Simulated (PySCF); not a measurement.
Lewis adducts of Zr(F)4. Isolated molecules, 0 K electronic values unless said otherwise. One relaxed conformer stands for each flexible species; it need not be the lowest. Strings in code marks are SMILES.

The HOMO–LUMO gap from two functionals at the same geometries (BP86-D3(BJ)/def2-SVP), both in PySCF: PBE-D3(BJ)/def2-TZVP and TPSSh-D3(BJ)/def2-TZVP. 

```csv
species,PBE-D3(BJ)/def2-TZVP (eV)
free base NH3 (`N`),6.28
adduct with H2O ([Zr(F)4(H2O)]),7.20
free base H2O (`O`),6.82
adduct with CH3OH ([Zr(F)4(CH3OH)]),6.52
free base pyridine (`c1ccncc1`),4.04
free base CH3CN (`C(#N)C`),7.60
```

Question: What does TPSSh-D3(BJ)/def2-TZVP give for each?

Answer: 
- free base NH3 (`N`): 7.58
- adduct with H2O ([Zr(F)4(H2O)]): 8.58
- free base H2O (`O`): 8.28
- adduct with CH3OH ([Zr(F)4(CH3OH)]): 7.87
- free base pyridine (`c1ccncc1`): 5.30
- free base CH3CN (`C(#N)C`): 8.80
Over these rows, drawn at random from the members with no instability flagged (it was tested for open shells, ions and some series alone), PBE minus TPSSh-D3(BJ): mean -1.32 eV, from -1.45 eV to -1.20 eV.
